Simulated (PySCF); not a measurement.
## Telling isomers of C₄H₈F₂ apart by NMR

- coordinates at the GFN2-xTB level
- shieldings: GIAO PBE0/pcSseg-1
- spin–spin couplings from B3LYP/pcJ-1 (spin–dipole term left out of most H,H and C,H couplings)
- program: PySCF 2.14
- rapidly exchanging positions averaged, one computed conformer, no solvent model, relativity neglected

δ = σ(ref) − σ, references computed at the same level: 1H and 13C vs TMS. Multiplet labels drop J under 1 Hz and among equivalent protons, and merge close values. Unscaled 3J(H,H) run several per cent high. Splittings of carbon signals by F and P are missing where no couplings were computed. Where no couplings were computed, multiplicities follow the n + 1 count of equivalent neighbours, and m marks all less simple cases (inequivalent or close neighbours, rings, F or P nearby). Vicinal couplings that depend on rotamer populations or ring flexing (ring, CH–CH, X–H and H–F types) are those of the one conformer. One-bond C–F couplings are unscaled and too large by tens of Hz. Shifts are as computed. Against solution values, carbons near 30 ppm lie about +3 ppm off and those near 130 ppm about +5 ppm. Of 1211 compounds with measured shifts, 218 miss one by over three times the rms of a fit or turn the order of signals round; such compounds aren't used in these exercises.

(1) Tabulate the signals of `C[C@@H](F)[C@@H](C)F`, `CCC(C)(F)F` and their relative energies.

(2) What is the quickest way to tell C[C@@H](F)[C@@H](C)F from CCC(C)(F)F?

## Answers

(1) 
| SMILES | carbon types | δC | δH | E rel. (kcal/mol) |
| --- | --- | --- | --- | --- |
| C[C@@H](F)[C@@H](C)F | 2×CH 2×CH3 | 97.2, 19.3 | 4.88 (m, 2H), 1.19 (m, 6H) | 11.5 |
| CCC(C)(F)F | 1×C 1×CH2 2×CH3 | 130.6, 36.1, 24.1, 10.5 | 1.88 (m, 2H), 1.57 (m, 3H), 1.05 (t, 3H) | 0.0 |

Energies are electronic energies at PBE0/pcSseg-1 on these geometries, without zero-point or thermal terms, each for the one conformer computed, which needn't be the lowest.

(2) Count the carbon signals: 2 against 4. The first has an sp3 CH bonded to F at 97.2 ppm, the second a fully substituted sp3 carbon bonded to 2 F (C) at 130.6 ppm. In the proton spectra the most deshielded non-exchanging signals are 4.88 (m, 2H) and 1.88 (m, 2H).

Wall time of the runs with 14 atoms in the input: PBE0/pcSseg-1 NMR shielding (2 runs), 13 s each; B3LYP/pcJ-1 indirect spin-spin coupling, 32 s. They ran on one thread (processor not recorded). Each time covers all that its run computed.
